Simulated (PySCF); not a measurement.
**NH3: NMR shifts at several levels of theory**

How much do the NMR shifts of NH3 (`N`) depend on the level of theory, and what does each level cost?

Programs: PySCF 2.14.0, with density-fitted response routines of our own. Each step states its level of theory. These are calculated values for one molecule in the gas phase, unless marked as measured. Atoms count from 0, in the outputs and in this text.

## (1) The starting structure

4 atoms, charge 0, multiplicity 1; geometry from: GFN2-xTB.

Bonds of the start (Å): N0–H1 1.01, N0–H2 1.01, N0–H3 1.01.

## (2) Shielding tensors: mPW1PW91/STO-3G

Job settings and geometry (Å):

```
{"job": {"kind": "nmr", "xc": "mPW1PW91", "basis": "STO-3G", "pop": false}, "charge": 0, "multiplicity": 1}
N      0.005567     0.002694     0.269341
H      0.924501    -0.196064    -0.106804
H     -0.630350    -0.700539    -0.086466
H     -0.289484     0.898682    -0.098925
```

With the program's defaults for keys left out, this is: GIAO mPW1PW91/STO-3G NMR shielding, non-relativistic, gas phase.

The run is started by

```
$ OMP_NUM_THREADS=1 python probes_run.py task.json out
```

This one command runs all jobs of the session in turn.

Standard output:

```text
coarse grid: 2928 points
cycle   1  E = -55.7487487302  dE = -1.649e-02  |g| = 3.285e-01  |ddm| = 2.061e+00
cycle   2  E = -55.7675795342  dE = -1.883e-02  |g| = 2.275e-01  |ddm| = 6.836e-01
cycle   3  E = -55.7832370642  dE = -1.566e-02  |g| = 2.432e-03  |ddm| = 2.866e-01
cycle   4  E = -55.7832388991  dE = -1.835e-06  |g| = 1.735e-04  |ddm| = 4.264e-03
final grid: 27112 points
cycle   5  E = -55.7797534266  dE = -2.347e-06  |g| = 1.961e-03  |ddm| = 7.066e-03
cycle   6  E = -55.7797540564  dE = -6.299e-07  |g| = 1.392e-03  |ddm| = 4.351e-03
cycle   7  E = -55.7797546380  dE = -5.816e-07  |g| = 1.609e-05  |ddm| = 1.704e-03
cycle   8  E = -55.7797546381  dE = -1.475e-10  |g| = 1.911e-07  |ddm| = 6.161e-05
converged SCF energy = -55.7797546381

GIAO shielding tensors (ppm)
atom      isotropic    diamagn.    paramagn.     s11        s22        s33       span
  0 N      295.659     309.349     -13.690    282.848    302.049    302.081     19.233
  1 H       32.988      30.412       2.577     26.764     29.648     42.553     15.789
  2 H       32.986      30.410       2.577     26.765     29.646     42.549     15.784
  3 H       32.987      30.410       2.577     26.765     29.646     42.550     15.785
```

It took 0.2 s on 1 thread, shared host.

Shifts follow as δ = σ(reference) − σ, with reference shieldings (ppm) from runs at the same level and on the same kind of geometry: ¹H TMS 33.04, ¹⁵N NH3 295.7. The references are single molecules in the gas phase, so shifts against H2O, NH3, PH3, H3PO4 or CFCl3 are not on the usual liquid scales and can be off by tens of ppm. This molecule is itself the reference for ¹⁵N, where its shift is zero by definition. Atoms listed in one row are averaged.

| atoms | environment | σ (ppm) | δ (ppm) |
| --- | --- | --- | --- |
| H1, H2, H3 | hydrogen on a nitrogen | 32.99 | 0.05 |
| N0 | nitrogen bonded to 3 H | 295.7 | 0.0 |

## (3) NMR shieldings: WP04/STO-3G

Job settings and geometry (Å):

```
{"job": {"kind": "nmr", "xc": "WP04", "basis": "STO-3G", "pop": false}, "charge": 0, "multiplicity": 1}
N      0.005567     0.002694     0.269341
H      0.924501    -0.196064    -0.106804
H     -0.630350    -0.700539    -0.086466
H     -0.289484     0.898682    -0.098925
```

With the program's defaults for keys left out, this is: GIAO WP04/STO-3G NMR shielding, non-relativistic, gas phase.

Standard output:

```text
coarse grid: 2928 points
cycle   1  E = -57.1041709632  dE = -4.412e-03  |g| = 3.697e-01  |ddm| = 2.043e+00
cycle   2  E = -57.1224265840  dE = -1.826e-02  |g| = 2.927e-01  |ddm| = 8.435e-01
cycle   3  E = -57.1492708202  dE = -2.684e-02  |g| = 3.166e-03  |ddm| = 3.836e-01
cycle   4  E = -57.1492741642  dE = -3.344e-06  |g| = 5.329e-05  |ddm| = 5.483e-03
final grid: 27112 points
cycle   5  E = -57.1463371907  dE = -2.209e-06  |g| = 2.805e-03  |ddm| = 8.654e-03
cycle   6  E = -57.1463380870  dE = -8.963e-07  |g| = 2.257e-03  |ddm| = 6.630e-03
cycle   7  E = -57.1463396765  dE = -1.590e-06  |g| = 6.800e-06  |ddm| = 2.907e-03
cycle   8  E = -57.1463396765  dE = -1.710e-11  |g| = 5.037e-07  |ddm| = 1.551e-05
converged SCF energy = -57.1463396765

GIAO shielding tensors (ppm)
atom      isotropic    diamagn.    paramagn.     s11        s22        s33       span
  0 N      286.293     310.375     -24.082    274.807    292.021    292.053     17.246
  1 H       32.626      29.995       2.632     26.510     29.534     41.834     15.323
  2 H       32.624      29.993       2.632     26.511     29.532     41.829     15.318
  3 H       32.625      29.993       2.632     26.511     29.533     41.830     15.319
```

Wall time 0.2 s (1 thread, shared host).

This run: δ N0 0.0, H1 0.33 ppm (means over like atoms).

## (4) NMR shieldings: B97-2/STO-3G

Job settings and geometry (Å):

```
{"job": {"kind": "nmr", "xc": "B97-2", "basis": "STO-3G", "pop": false}, "charge": 0, "multiplicity": 1}
N      0.005567     0.002694     0.269341
H      0.924501    -0.196064    -0.106804
H     -0.630350    -0.700539    -0.086466
H     -0.289484     0.898682    -0.098925
```

With the program's defaults for keys left out, this is: GIAO B97-2/STO-3G NMR shielding, non-relativistic, gas phase.

Standard output:

```text
coarse grid: 2928 points
cycle   1  E = -55.7561329797  dE = -1.294e-02  |g| = 3.286e-01  |ddm| = 2.059e+00
cycle   2  E = -55.7733342783  dE = -1.720e-02  |g| = 2.391e-01  |ddm| = 6.986e-01
cycle   3  E = -55.7906493883  dE = -1.732e-02  |g| = 2.485e-03  |ddm| = 3.020e-01
cycle   4  E = -55.7906510788  dE = -1.691e-06  |g| = 1.291e-04  |ddm| = 3.270e-03
final grid: 27112 points
cycle   5  E = -55.7838496477  dE = -2.613e-06  |g| = 3.410e-04  |ddm| = 6.708e-03
cycle   6  E = -55.7838496948  dE = -4.710e-08  |g| = 2.326e-04  |ddm| = 1.193e-03
cycle   7  E = -55.7838497107  dE = -1.592e-08  |g| = 1.629e-05  |ddm| = 2.948e-04
cycle   8  E = -55.7838497109  dE = -1.720e-10  |g| = 2.920e-07  |ddm| = 6.545e-05
converged SCF energy = -55.7838497109

GIAO shielding tensors (ppm)
atom      isotropic    diamagn.    paramagn.     s11        s22        s33       span
  0 N      294.019     309.167     -15.148    281.422    300.301    300.334     18.912
  1 H       33.021      30.423       2.598     26.835     29.744     42.485     15.649
  2 H       33.019      30.421       2.598     26.836     29.742     42.480     15.645
  3 H       33.020      30.421       2.599     26.836     29.742     42.482     15.645
```

Run time: 0.1 s. Hardware: 1 thread, shared host.

This run: δ N0 0.0, H1 0.07 ppm (means over like atoms).

## (5) Nuclear shieldings: BHandHLYP/STO-3G

Job settings and geometry (Å):

```
{"job": {"kind": "nmr", "xc": "BHandHLYP", "basis": "STO-3G", "pop": false}, "charge": 0, "multiplicity": 1}
N      0.005567     0.002694     0.269341
H      0.924501    -0.196064    -0.106804
H     -0.630350    -0.700539    -0.086466
H     -0.289484     0.898682    -0.098925
```

Level: GIAO BHandHLYP/STO-3G NMR shielding, non-relativistic, gas phase.

Standard output:

```text
coarse grid: 2928 points
cycle   1  E = -55.7304039242  dE = -4.406e-02  |g| = 2.924e-01  |ddm| = 2.066e+00
cycle   2  E = -55.7529946163  dE = -2.259e-02  |g| = 1.331e-01  |ddm| = 5.326e-01
cycle   3  E = -55.7584345477  dE = -5.440e-03  |g| = 4.707e-03  |ddm| = 1.720e-01
cycle   4  E = -55.7584509575  dE = -1.641e-05  |g| = 6.252e-04  |ddm| = 1.721e-02
cycle   5  E = -55.7584512792  dE = -3.217e-07  |g| = 5.565e-05  |ddm| = 2.891e-03
final grid: 27112 points
cycle   6  E = -55.7581385817  dE = -9.035e-07  |g| = 8.560e-04  |ddm| = 3.433e-03
cycle   7  E = -55.7581387635  dE = -1.818e-07  |g| = 4.002e-04  |ddm| = 1.621e-03
cycle   8  E = -55.7581388119  dE = -4.843e-08  |g| = 9.064e-06  |ddm| = 4.926e-04
cycle   9  E = -55.7581388120  dE = -6.747e-11  |g| = 1.062e-07  |ddm| = 4.432e-05
converged SCF energy = -55.7581388120

GIAO shielding tensors (ppm)
atom      isotropic    diamagn.    paramagn.     s11        s22        s33       span
  0 N      299.913     309.322      -9.409    286.824    306.441    306.473     19.650
  1 H       33.016      30.480       2.536     26.705     29.545     42.797     16.093
  2 H       33.014      30.478       2.536     26.705     29.543     42.793     16.088
  3 H       33.014      30.478       2.536     26.706     29.544     42.794     16.089
```

It took 0.1 s on 1 thread, shared host.

Key values: δ N0 0.0, H1 0.21 ppm (means over like atoms).

## (6) Nuclear shieldings: CAM-B3LYP/STO-3G

Job settings and geometry (Å):

```
{"job": {"kind": "nmr", "xc": "CAM-B3LYP", "basis": "STO-3G", "pop": false}, "charge": 0, "multiplicity": 1}
N      0.005567     0.002694     0.269341
H      0.924501    -0.196064    -0.106804
H     -0.630350    -0.700539    -0.086466
H     -0.289484     0.898682    -0.098925
```

Method: GIAO CAM-B3LYP/STO-3G NMR shielding, non-relativistic, gas phase.

Standard output:

```text
coarse grid: 2928 points
cycle   1  E = -55.7233688822  dE = -4.121e-02  |g| = 3.002e-01  |ddm| = 2.078e+00
cycle   2  E = -55.7458719124  dE = -2.250e-02  |g| = 1.542e-01  |ddm| = 5.614e-01
cycle   3  E = -55.7529848462  dE = -7.113e-03  |g| = 4.233e-03  |ddm| = 1.934e-01
cycle   4  E = -55.7529953358  dE = -1.049e-05  |g| = 3.917e-04  |ddm| = 1.189e-02
cycle   5  E = -55.7529954743  dE = -1.385e-07  |g| = 6.982e-05  |ddm| = 1.812e-03
final grid: 27112 points
cycle   6  E = -55.7522791589  dE = -1.439e-06  |g| = 1.263e-03  |ddm| = 4.649e-03
cycle   7  E = -55.7522795218  dE = -3.629e-07  |g| = 6.692e-04  |ddm| = 2.461e-03
cycle   8  E = -55.7522796551  dE = -1.332e-07  |g| = 1.573e-05  |ddm| = 8.102e-04
cycle   9  E = -55.7522796553  dE = -2.063e-10  |g| = 9.504e-08  |ddm| = 7.958e-05
converged SCF energy = -55.7522796553

GIAO shielding tensors (ppm)
atom      isotropic    diamagn.    paramagn.     s11        s22        s33       span
  0 N      296.715     309.463     -12.748    284.377    302.867    302.900     18.524
  1 H       33.013      30.475       2.539     26.753     29.667     42.620     15.867
  2 H       33.011      30.473       2.538     26.754     29.665     42.616     15.862
  3 H       33.012      30.473       2.539     26.754     29.665     42.617     15.863
```

It took 0.2 s on 1 thread, shared host.

This run: δ N0 0.0, H1 0.11 ppm (means over like atoms).

## (7) NMR shieldings: wB97X-D/STO-3G

Job settings and geometry (Å):

```
{"job": {"kind": "nmr", "xc": "wB97X-D", "basis": "STO-3G", "pop": false}, "charge": 0, "multiplicity": 1}
N      0.005567     0.002694     0.269341
H      0.924501    -0.196064    -0.106804
H     -0.630350    -0.700539    -0.086466
H     -0.289484     0.898682    -0.098925
```

With the program's defaults for keys left out, this is: GIAO wB97X-D/STO-3G NMR shielding, non-relativistic, gas phase.

Standard output:

```text
coarse grid: 2928 points
cycle   1  E = -55.7550262391  dE = -5.330e-02  |g| = 2.884e-01  |ddm| = 2.081e+00
cycle   2  E = -55.7776070943  dE = -2.258e-02  |g| = 1.317e-01  |ddm| = 5.189e-01
cycle   3  E = -55.7827418229  dE = -5.135e-03  |g| = 5.354e-03  |ddm| = 1.641e-01
cycle   4  E = -55.7827573439  dE = -1.552e-05  |g| = 3.266e-04  |ddm| = 1.283e-02
cycle   5  E = -55.7827574390  dE = -9.508e-08  |g| = 7.787e-05  |ddm| = 1.390e-03
final grid: 27112 points
cycle   6  E = -55.7788892245  dE = -1.757e-05  |g| = 1.759e-03  |ddm| = 1.446e-02
cycle   7  E = -55.7788907335  dE = -1.509e-06  |g| = 8.079e-04  |ddm| = 4.929e-03
cycle   8  E = -55.7788909498  dE = -2.163e-07  |g| = 1.643e-04  |ddm| = 1.238e-03
cycle   9  E = -55.7788909734  dE = -2.355e-08  |g| = 6.574e-06  |ddm| = 8.171e-04
cycle  10  E = -55.7788909734  dE = -3.735e-11  |g| = 1.625e-07  |ddm| = 3.138e-05
converged SCF energy = -55.7788909734

GIAO shielding tensors (ppm)
atom      isotropic    diamagn.    paramagn.     s11        s22        s33       span
  0 N      295.340     309.379     -14.039    282.552    301.720    301.747     19.195
  1 H       33.016      30.449       2.566     26.796     29.697     42.554     15.758
  2 H       33.013      30.447       2.567     26.796     29.695     42.549     15.753
  3 H       33.015      30.447       2.567     26.797     29.696     42.551     15.754
```

Run time: 0.2 s. Hardware: 1 thread, shared host.

Key values: δ N0 0.0, H1 0.11 ppm (means over like atoms).

[end of part 1 of 2]
